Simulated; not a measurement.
Input (CCSD(T)/def2-QZVPP):
A basis named .json is the Basis Set Exchange file of that set.

Input:
```yaml
crystal:
  periodic: [false, false, false]
  atoms:
    - {symbol: Ca, position_ang: [0.00000000, 0.00000000, 0.00000000]}
basis:
  gaussian:
    orbitals: def2-QZVPP.json
magnetization: {spin_polarized: false}
correlation: {method: ccsd_t, electrons: outside_noble_gas}
scf: {lower_state_search: full}
```

Output:

```
Functional definition: HF
integrals: 0.04 GiB planned
448 factors; integrals over basis functions are off by at most 1.0e-4 eV
mean field: 0.11 GiB planned
mean field evaluation 1: about -18415.5208 eV, gradient 4.4e-2 eV
mean field evaluation 2: about -18415.5208 eV, gradient 4.4e-2 eV
mean field evaluation 4: about -18415.5208 eV, gradient 2.9e-5 eV
mean field evaluation 8: about -18415.5208 eV, gradient 1.8e-4 eV
mean field evaluation 16: about -18415.5208 eV, gradient 1.2e-6 eV
mean field evaluation 32: about -18411.1899 eV, gradient 5.4e0 eV
mean field -18415.52083816 eV, -676.7579083142 hartree, gradient 1.0e-6 eV, S^2 0.000000; 3 other end points of the search recorded, 0 dependent functions left out; unrestricted orbitals would lower it
9 core orbitals not correlated
reference -18415.52083816 eV, -676.7579083142 hartree; 1, 1 occupied and 60, 60 virtual orbitals, 448 factors
second order -0.55084974 eV of doubles, -0.00000000 eV of singles
coupled cluster: 0.10 GiB planned
cycle   1  -0.66832078 eV  change   -1.2e-1 eV  update   6.4e-2
cycle   2  -0.77776025 eV  change   -1.1e-1 eV  update   3.3e-2
cycle   3  -0.78088778 eV  change   -3.1e-3 eV  update   5.9e-3
cycle   4  -0.78351506 eV  change   -2.6e-3 eV  update   2.6e-3
cycle   5  -0.78339999 eV  change    1.2e-4 eV  update   9.1e-4
cycle   6  -0.78323786 eV  change    1.6e-4 eV  update   2.1e-4
cycle   7  -0.78335908 eV  change   -1.2e-4 eV  update   3.8e-5
cycle   8  -0.78333882 eV  change    2.0e-5 eV  update   7.3e-6
cycle   9  -0.78334085 eV  change   -2.0e-6 eV  update   1.0e-6
perturbative correction -0.00000000 eV, -0.0000000001 hartree
Total energy: -18416.30417902 eV, -676.7866955597 hartree
```
